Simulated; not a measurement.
# One shape, several levels: singlet OH−

Aim: a comparison of 6 runs (PBE/3-21G, r2SCAN0/3-21G, PBE/cc-pVDZ, CCSDT/3-21G, CCSDT(Q)/cc-pVDZ, FCI/cc-pVDZ) of singlet OH−. 

Program for the calculation: unnamed code.

62 further runs of the same task are left out: 62 set aside as unsound or not needed.

## 1. The molecule

OH−: 2 atoms, total charge -1, spin state singlet. As SMILES of the parent species, `[OH]`. The shape is that of a GFN2-xTB optimisation. That shape belongs to the parent species and isn't relaxed for this state.

Bond lengths: O1–H2 0.963 Å.

## 2. A single-point energy at PBE/3-21G (run 1)

Contents of job.yaml:

```yaml
crystal:
  periodic: [false, false, false]
  atoms:
    - {symbol: O, position_ang: [0.411770, -0.131830, 0.212430]}
    - {symbol: H, position_ang: [-0.411770, 0.131830, -0.212430]}
basis:
  gaussian:
    orbitals: 3-21G.json
total_charge: -1
hamiltonian:
  xc: {name: PBE}
accuracy: high
```

The basis set 3-21G is read from a file made from the Basis Set Exchange's data (not shown).

Launch:

```console
$ dft run job.yaml --threads 1 --pin off --max-ram 2610MiB --events-out events.jsonl --progress --plain --runs-dir runs
```

Log:

```text
Warning: RAYON_NUM_THREADS=1 ignored (pool sized by the plan → 1); use --threads N
Functional definition: PBE
  name "PBE"
  parameter kappa = 0.804
  parameter beta = 0.06672455060314922
  exchange = pbe_x(kappa = kappa, mu = beta*pi^2/3)
  correlation = pbe_c(beta = beta)
150 factors; integrals over basis functions are off by at most 5.2e-9 eV
mean field evaluation 1: about -2044.5440 eV, gradient 1.6e1 eV
mean field evaluation 2: about -2044.3372 eV, gradient 2.0e1 eV
mean field evaluation 4: about -2044.9251 eV, gradient 1.6e-1 eV
mean field evaluation 8: about -2044.9185 eV, gradient 1.3e-3 eV
mean field evaluation 16: about -2044.9185 eV, gradient 1.7e-9 eV
mean field -2044.91846966 eV, -75.1493676644 hartree, gradient 1.7e-9 eV, S^2 0.000000; 0 other end points of the search recorded, 0 dependent functions left out
reference -2044.91847053 eV, -75.1493676965 hartree; 5, 5 occupied and 6, 6 virtual orbitals, 150 factors
Total energy: -2044.91847053 eV, -75.1493676965 hartree
```

Wall time 0.22 s (1 thread of Arm Neoverse V2, shared host).

## 3. A single-point energy at r2SCAN0/3-21G (run 2)

Contents of molecule.yaml:

```yaml
crystal:
  periodic: [false, false, false]
  atoms:
    - symbol: O
      position_ang: [0.411770, -0.131830, 0.212430]
    - symbol: H
      position_ang: [-0.411770, 0.131830, -0.212430]
basis:
  gaussian:
    orbitals: 3-21G.json
total_charge: -1
hamiltonian:
  xc: {name: r2SCAN0}
accuracy: high
```

The basis set 3-21G is read from a file made from the Basis Set Exchange's data (not shown).

Launch:

```console
$ dft run molecule.yaml --threads 1 --pin off --max-ram 2610MiB --events-out events.jsonl --progress --plain --runs-dir runs
```

Log:

```text
Warning: RAYON_NUM_THREADS=1 ignored (pool sized by the plan → 1); use --threads N
Functional definition: r2SCAN0
  name "r2SCAN0"
  parameter a = 0.25
  parameter k0 = 0.174
  parameter k1 = 0.065
  parameter a1 = 4.9479
  exchange = (1 - a)*r2scan_x(k0 = k0, k1 = k1, a1 = a1) + a*exact_x
  correlation = r2scan_c
150 factors; integrals over basis functions are off by at most 5.2e-9 eV
mean field evaluation 1: about -2045.9957 eV, gradient 1.2e1 eV
mean field evaluation 2: about -2046.1693 eV, gradient 7.7e0 eV
mean field evaluation 4: about -2046.2511 eV, gradient 3.3e-2 eV
mean field evaluation 8: about -2046.2468 eV, gradient 5.6e-4 eV
mean field evaluation 16: about -2046.2468 eV, gradient 6.6e-8 eV
mean field -2046.24683656 eV, -75.1981842478 hartree, gradient 6.6e-8 eV, S^2 0.000000; 0 other end points of the search recorded, 0 dependent functions left out
reference -2046.24683670 eV, -75.1981842529 hartree; 5, 5 occupied and 6, 6 virtual orbitals, 150 factors
Total energy: -2046.24683670 eV, -75.1981842529 hartree
```

It took 0.58 s on 1 thread of Arm Neoverse V2, shared host.

Runs 3 to 5 aren't shown in full; the table further down has their settings and results.

## 4. The energy at FCI/cc-pVDZ (run 6)

Contents of run.yaml:

```yaml
basis:
  gaussian:
    orbitals: cc-pVDZ
crystal:
  periodic: [false, false, false]
  atoms:
    - {symbol: O, position_ang: [0.411770, -0.131830, 0.212430]}
    - {symbol: H, position_ang: [-0.411770, 0.131830, -0.212430]}
accuracy: high
correlation:
  method: fci
  frozen_orbitals: {H: 0, O: 1}
total_charge: -1
```

Launch:

```console
$ dft run run.yaml --threads 1 --pin off --max-ram 2610MiB --events-out events.jsonl --progress --plain --runs-dir runs
```

Log:

```text
Warning: RAYON_NUM_THREADS=1 ignored (pool sized by the plan → 1); use --threads N
Functional definition: HF
  name "HF"
  exchange = exact_x
  correlation = 0
305 factors; integrals over basis functions are off by at most 1.6e-9 eV
mean field evaluation 1: about -2049.4581 eV, gradient 1.3e1 eV
mean field evaluation 2: about -2049.4582 eV, gradient 1.3e1 eV
mean field evaluation 4: about -2049.8522 eV, gradient 1.4e0 eV
mean field evaluation 8: about -2049.8570 eV, gradient 4.7e-5 eV
mean field -2049.85701540 eV, -75.3308558730 hartree, gradient 1.4e-8 eV, S^2 0.000000; 0 other end points of the search recorded, 0 dependent functions left out
1 core orbitals not correlated: weight in the atoms' cores, before any rotation towards them, 1.000 or more for the frozen orbitals, at most 0.000 for the correlated occupied ones
reference -2049.85701540 eV, -75.3308558730 hartree; 4, 4 occupied and 14, 14 virtual orbitals, 305 factors
state -2055.43180647 eV, -75.5357256659 hartree
Total energy: -2055.43180647 eV, -75.5357256659 hartree
```

It took 6.9 s on 1 thread of Arm Neoverse V2, shared host; peak memory 0.27 GiB.

## 5. The series

| run | level | frozen core orbitals | energy (Eh) | wall time |
| --- | --- | --- | --- | --- |
| 1 | PBE/3-21G | – | -75.149368 | 0.22 s |
| 2 | r2SCAN0/3-21G | – | -75.198184 | 0.58 s |
| 3 | PBE/cc-pVDZ | – | -75.632831 | 0.26 s |
| 4 | CCSDT/3-21G | 1 | -74.981448 | 0.18 s |
| 5 | CCSDT(Q)/cc-pVDZ | 1 | -75.535741 | 0.52 s |
| 6 | FCI/cc-pVDZ | 1 | -75.535726 | 6.9 s |

## 6. Results

```
                                         quantity         value
                              run 6: total energy  -75.53573 Eh
run 6: correlation energy (1 core orbital frozen)    -204.9 mEh
```

Against full CI in this basis: CCSDT(Q) -0.0 mEh. Totals of different functionals can't be ranked against each other. All runs together took 8.7 s, the longest 6.9 s.
